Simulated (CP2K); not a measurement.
# HCN (hydrogen cyanide): a chain of runs, part 2 of 2

CP2K 2026.2.

### 4 Energy and forces at CAM-B3LYP/aug-cc-pVTZ (run 6)

Contents of molecule.xyz:

```xyz
3

C     -0.005600    -0.024400    -0.005600
N      0.252000     1.061000     0.255200
H     -0.246400    -1.036600    -0.249500
```

Contents of job.inp:

```
&GLOBAL
    PROJECT job
    RUN_TYPE ENERGY_FORCE
    PRINT_LEVEL MEDIUM
&END GLOBAL

&FORCE_EVAL
    METHOD Quickstep
    &DFT
        BASIS_SET_FILE_NAME ./aug_cc_pvtz.basis
        POTENTIAL_FILE_NAME POTENTIAL
        ! Quickstep
        &QS
            METHOD GAPW
            EPS_DEFAULT 1.0E-10
        &END QS
        ! real-space grids
        &MGRID
            CUTOFF 280
            REL_CUTOFF 50
            NGRIDS 4
        &END MGRID
        &POISSON
            PERIODIC NONE
            POISSON_SOLVER WAVELET
        &END POISSON
        ! self-consistent field
        &SCF
            SCF_GUESS ATOMIC
            EPS_SCF 1.0E-06
            MAX_SCF 80
            ADDED_MOS 5
            &DIAGONALIZATION
                ALGORITHM STANDARD
            &END DIAGONALIZATION
            &MIXING
                METHOD DIRECT_P_MIXING
                ALPHA 0.4
            &END MIXING
        &END SCF
        &XC
            &XC_FUNCTIONAL
                &HYB_GGA_XC_CAM_B3LYP
                &END HYB_GGA_XC_CAM_B3LYP
            &END XC_FUNCTIONAL
            ! exact exchange
            &HF
                FRACTION 1.0
                &SCREENING
                    EPS_SCHWARZ 1.0E-09
                &END SCREENING
                &INTERACTION_POTENTIAL
                    POTENTIAL_TYPE MIX_CL
                    SCALE_COULOMB 0.19
                    SCALE_LONGRANGE 0.46
                    OMEGA 0.33
                &END INTERACTION_POTENTIAL
                &MEMORY
                    MAX_MEMORY 1750
                &END MEMORY
            &END HF
        &END XC
        &PRINT
            &MOMENTS
                PERIODIC F
                REFERENCE COM
                MAX_MOMENT 1
            &END MOMENTS
            &MO ON
                ENERGIES T
                OCCUPATION_NUMBERS T
                NDIGITS 6
                &EACH
                    QS_SCF 0
                &END EACH
                ADD_LAST NUMERIC
            &END MO
            &HIRSHFELD OFF
            &END HIRSHFELD
        &END PRINT
    &END DFT
    ! atoms, cell and kinds
    &SUBSYS
        ! vacuum box
        &CELL
            ABC 10.3 10.3 10.3
            PERIODIC NONE
        &END CELL
        &TOPOLOGY
            COORD_FILE_NAME molecule.xyz
            COORD_FILE_FORMAT XYZ
            &CENTER_COORDINATES
            &END CENTER_COORDINATES
        &END TOPOLOGY
        &KIND C
            BASIS_SET aug-cc-pVTZ
            POTENTIAL ALL
        &END KIND
        &KIND N
            BASIS_SET aug-cc-pVTZ
            POTENTIAL ALL
        &END KIND
        &KIND H
            BASIS_SET aug-cc-pVTZ
            POTENTIAL ALL
        &END KIND
    &END SUBSYS
    &PRINT
        &FORCES ON
        &END FORCES
    &END PRINT
&END FORCE_EVAL
```

Started as:

```
$ OMP_NUM_THREADS=2 cp2k.psmp -i job.inp -o job.out
```

Output, shortened:

```text
CP2K| version string:                                       CP2K version 2026.2
[...]
 GLOBAL| Method name                                                        CP2K
[...]
 GLOBAL| Run type                                                   ENERGY_FORCE
[...]
 DFT| Spin restricted Kohn-Sham (RKS) calculation                            RKS
 DFT| Multiplicity                                                             1
[...]
 DFT| Charge                                                                   0
[...]
 FUNCTIONAL| HYB_GGA_XC_CAM_B3LYP:
[...]
 QS| Method:                                                                GAPW
[...]
 QS| Density cutoff [a.u.]:                                                140.0
[...]
 QS| Relative density cutoff [a.u.]:                                        25.0
[...]
                             - Atoms:                                          3
[...]
                             - Spherical basis functions:                    115
[...]
 Number of electrons:                                                         14
[...]
     1 P_Mix/Diag. 0.40E+00    5.7     0.92335496       -93.5688439979 -9.36E+01
[...]
    14 DIIS/Diag.  0.86E-06    0.7     0.00000053       -93.4148095380 -7.39E-13
  *** SCF run converged in    14 steps ***
[...]
  Overlap energy of the core charge distribution:               0.00003587409607
  Self energy of the core charge distribution:                -78.32279732110520
  Core Hamiltonian energy:                                    -14.35758461950278
  Hartree energy:                                              28.69231712681211
  Exchange-correlation energy:                                 -3.06996534227453
  Hartree-Fock Exchange energy:                                -3.38325582453647
[...]
  Dipole moment [Debye]
    X= -0.6979265E+00 Y= -0.2937748E+01 Z= -0.7067307E+00  Total=      3.1011176
 ENERGY| Total FORCE_EVAL ( QS ) energy [hartree]            -93.414809538026930
 FORCES| Atomic forces [hartree/bohr]
 FORCES|   Atom     x               y               z               |f|
 FORCES|      1  2.21818557E-03  9.51512816E-03  2.23907307E-03   1.00235452E-02
 FORCES|      2 -2.74864945E-03 -1.16061283E-02 -2.78209458E-03   1.22473400E-02
 FORCES|      3  5.11558930E-04  2.07485850E-03  5.21668804E-04   2.19974287E-03
 FORCES| Sum    -1.89049488E-05 -1.61416053E-05 -2.13526979E-05
 FORCES| Total atomic force                                       3.27702032E-05
[...]
```

It took 45 s on 2 threads of AMD EPYC 9R45 (Zen 5), shared host; peak memory 0.97 GiB.

Runs 7 to 8 aren't shown in full; the table further down has their settings and results.

### 5 Energy and forces at CAM-B3LYP/cc-pVQZ (run 9)

Contents of molecule.xyz:

```xyz
3

C      0.020153     0.084109     0.020472
N      0.252000     1.061000     0.255200
H     -0.220647    -0.928091    -0.223428
```

Contents of gas.inp:

```
&FORCE_EVAL
  METHOD QS
  &DFT
    BASIS_SET_FILE_NAME ./cc_pvqz.basis
    POTENTIAL_FILE_NAME POTENTIAL
    CHARGE 0
    MULTIPLICITY 1
    &QS
      METHOD GAPW
      EPS_DEFAULT 1.0E-10
    &END QS
    &MGRID
      CUTOFF 280
      REL_CUTOFF 50
      NGRIDS 4
    &END MGRID
    &POISSON
      PERIODIC NONE
      POISSON_SOLVER WAVELET
    &END POISSON
    &SCF
      SCF_GUESS ATOMIC
      EPS_SCF 1.0E-06
      MAX_SCF 80
      ADDED_MOS 5
      &DIAGONALIZATION
        ALGORITHM STANDARD
      &END DIAGONALIZATION
      &MIXING
        METHOD DIRECT_P_MIXING
        ALPHA 0.4
      &END MIXING
    &END SCF
    &XC
      &XC_FUNCTIONAL
        &HYB_GGA_XC_CAM_B3LYP
        &END HYB_GGA_XC_CAM_B3LYP
      &END XC_FUNCTIONAL
      &HF
        FRACTION 1.0
        &SCREENING
          EPS_SCHWARZ 1.0E-09
          SCREEN_ON_INITIAL_P F
        &END SCREENING
        &INTERACTION_POTENTIAL
          POTENTIAL_TYPE MIX_CL
          SCALE_COULOMB 0.19
          SCALE_LONGRANGE 0.46
          OMEGA 0.33
        &END INTERACTION_POTENTIAL
        &MEMORY
          MAX_MEMORY 1750
        &END MEMORY
      &END HF
    &END XC
    &PRINT
      &MOMENTS
        PERIODIC F
        REFERENCE COM
        MAX_MOMENT 1
      &END MOMENTS
      &MO ON
        ENERGIES T
        OCCUPATION_NUMBERS T
        NDIGITS 6
        &EACH
          QS_SCF 0
        &END EACH
        ADD_LAST NUMERIC
      &END MO
      &HIRSHFELD OFF
      &END HIRSHFELD
    &END PRINT
  &END DFT
  &SUBSYS
    &CELL
      ABC [angstrom] 10.2 10.2 10.2
      PERIODIC NONE
    &END CELL
    &TOPOLOGY
      COORD_FILE_NAME molecule.xyz
      COORD_FILE_FORMAT XYZ
      &CENTER_COORDINATES
      &END CENTER_COORDINATES
    &END TOPOLOGY
    &KIND C
      BASIS_SET cc-pVQZ
      POTENTIAL ALL
    &END KIND
    &KIND N
      BASIS_SET cc-pVQZ
      POTENTIAL ALL
    &END KIND
    &KIND H
      BASIS_SET cc-pVQZ
      POTENTIAL ALL
    &END KIND
  &END SUBSYS
  &PRINT
    &FORCES ON
    &END FORCES
  &END PRINT
&END FORCE_EVAL

&GLOBAL
  PROJECT gas
  RUN_TYPE ENERGY_FORCE
  PRINT_LEVEL MEDIUM
&END GLOBAL
```

Started as:

```
$ OMP_NUM_THREADS=2 cp2k.psmp -i gas.inp > gas.out 2>&1
```

Output, shortened:

```text
CP2K| version string:                                       CP2K version 2026.2
[...]
 GLOBAL| Method name                                                        CP2K
[...]
 GLOBAL| Run type                                                   ENERGY_FORCE
[...]
 DFT| Spin restricted Kohn-Sham (RKS) calculation                            RKS
 DFT| Multiplicity                                                             1
[...]
 DFT| Charge                                                                   0
[...]
 FUNCTIONAL| HYB_GGA_XC_CAM_B3LYP:
[...]
 QS| Method:                                                                GAPW
[...]
 QS| Density cutoff [a.u.]:                                                140.0
[...]
 QS| Relative density cutoff [a.u.]:                                        25.0
[...]
                             - Atoms:                                          3
[...]
                             - Spherical basis functions:                    140
[...]
 Number of electrons:                                                         14
[...]
     1 P_Mix/Diag. 0.40E+00   22.6     1.02555350       -93.7853019661 -9.38E+01
[...]
    14 DIIS/Diag.  0.11E-06    0.7     0.00000017       -93.3845894790 -1.10E-11
  *** SCF run converged in    14 steps ***
[...]
  Overlap energy of the core charge distribution:               0.00036920010262
  Self energy of the core charge distribution:                -78.32279732110520
  Core Hamiltonian energy:                                    -13.83410212793587
  Hartree energy:                                              28.33099169700008
  Exchange-correlation energy:                                 -3.12723714661761
  Hartree-Fock Exchange energy:                                -3.42162088042909
[...]
  Dipole moment [Debye]
    X= -0.6899036E+00 Y= -0.2904174E+01 Z= -0.6986003E+00  Total=      3.0656540
 ENERGY| Total FORCE_EVAL ( QS ) energy [hartree]            -93.384589478958091
 FORCES| Atomic forces [hartree/bohr]
 FORCES|   Atom     x               y               z               |f|
 FORCES|      1 -9.03161319E-02 -3.80360577E-01 -9.14472428E-02   4.01489440E-01
 FORCES|      2  8.92431873E-02  3.75961164E-01  9.03532408E-02   3.96831011E-01
 FORCES|      3  1.07573003E-03  4.42898494E-03  1.09380259E-03   4.68716405E-03
 FORCES| Sum     2.78542862E-06  2.95719057E-05 -1.99336687E-07
 FORCES| Total atomic force                                       2.97034670E-05
[...]
```

Run time: 3.5 min. Hardware: 2 threads of AMD EPYC 9R45 (Zen 5), shared host; peak memory 1.2 GiB.

### 6 The series

| run | level | cell | partner | energy (Eh) | dipole moment (D) | HOMO energy (eV) | LUMO energy (eV) | wall time |
| --- | --- | --- | --- | --- | --- | --- | --- | --- |
| 1 | CAM-B3LYP/cc-pVDZ | (10.2, 10.2, 10.2) | bond moved | -93.334831 | 2.80 | -11.97 | 3.09 | 10 s |
| 2 | CAM-B3LYP/aug-cc-pVDZ | (10.3, 10.3, 10.3) | base | -93.388741 | 3.10 | -11.92 | 0.31 | 16 s |
| 3 | CAM-B3LYP/aug-cc-pVDZ | (10.2, 10.2, 10.2) | bond moved | -93.343835 | 3.08 | -12.24 | 0.35 | 15 s |
| 4 | CAM-B3LYP/cc-pVTZ | (10.3, 10.3, 10.3) | base | -93.413319 | 3.04 | -11.87 | 1.64 | 23 s |
| 5 | CAM-B3LYP/cc-pVTZ | (10.2, 10.2, 10.2) | bond moved | -93.376171 | 3.02 | -12.18 | 2.32 | 23 s |
| 6 | CAM-B3LYP/aug-cc-pVTZ | (10.3, 10.3, 10.3) | base | -93.414810 | 3.10 | -11.93 | 0.25 | 45 s |
| 7 | CAM-B3LYP/aug-cc-pVTZ | (10.2, 10.2, 10.2) | bond moved | -93.377962 | 3.08 | -12.24 | 0.27 | 45 s |
| 8 | CAM-B3LYP/cc-pVQZ | (10.3, 10.3, 10.3) | base | -93.420722 | 3.08 | -11.92 | 1.43 | 3.5 min |
| 9 | CAM-B3LYP/cc-pVQZ | (10.2, 10.2, 10.2) | bond moved | -93.384589 | 3.07 | -12.23 | 1.88 | 3.5 min |

Convergence of the total energy of singlet HCN with the basis set, against the last point:

| basis set | from the last (mEh) | wall time |
| --- | --- | --- |
| aug-cc-pVDZ | +31.981 | 16 s |
| cc-pVTZ | +7.403 | 23 s |
| aug-cc-pVTZ | +5.912 | 45 s |
| cc-pVQZ | +0.000 | 3.5 min |

Convergence of the energy change with the C1–N2 bond shortened from 1.146 to 1.031 Å of singlet HCN with the basis set, against the last point:

| basis set | from the last (eV) | wall time |
| --- | --- | --- |
| aug-cc-pVDZ | +0.2387 | 31 s |
| cc-pVTZ | +0.0276 | 47 s |
| aug-cc-pVTZ | +0.0195 | 90 s |
| cc-pVQZ | +0.0000 | 7 min |

### 7 Outcome

What follows sums up all 2 parts.

| quantity | value |
| --- | --- |
| run 9, CAM-B3LYP/cc-pVQZ: total energy | -93.38459 Eh |
| run 9, CAM-B3LYP/cc-pVQZ: dipole moment | 3.07 D |
| run 9, CAM-B3LYP/cc-pVQZ: HOMO energy | -12.23 eV |
| run 9, CAM-B3LYP/cc-pVQZ: LUMO energy | 1.88 eV |
| run 9, CAM-B3LYP/cc-pVQZ: HOMO–LUMO gap | 14.11 eV |
| run 9, CAM-B3LYP/cc-pVQZ: largest force on an atom | 20.645 eV/Å |
| energy change with the C1–N2 bond shortened from 1.146 to 1.031 Å, CAM-B3LYP/aug-cc-pVDZ | 1.222 eV |
| energy change with the C1–N2 bond shortened from 1.146 to 1.031 Å, CAM-B3LYP/cc-pVTZ | 1.011 eV |
| energy change with the C1–N2 bond shortened from 1.146 to 1.031 Å, CAM-B3LYP/aug-cc-pVTZ | 1.003 eV |
| energy change with the C1–N2 bond shortened from 1.146 to 1.031 Å, CAM-B3LYP/cc-pVQZ | 0.983 eV |

**Reading.** For the total energy of singlet HCN to stay within 10 mEh of the last point, cc-pVTZ is the first point of the series from which all later ones do (23 s against 3.5 min). For the energy change with the C1–N2 bond shortened from 1.146 to 1.031 Å of singlet HCN to stay within 0.1 eV of the last point, cc-pVTZ is the first point of the series from which all later ones do (47 s against 7 min). Over runs 1, 3, 5, 7, 9 the dipole moment (its size) runs from 2.80 D (CAM-B3LYP/cc-pVDZ) to 3.08 D (CAM-B3LYP/aug-cc-pVTZ). Over runs 1, 3, 5, 7, 9 the HOMO–LUMO gap runs from 12.51 eV (CAM-B3LYP/aug-cc-pVTZ) to 15.05 eV (CAM-B3LYP/cc-pVDZ). All runs together took 10 min, the longest 3.5 min.
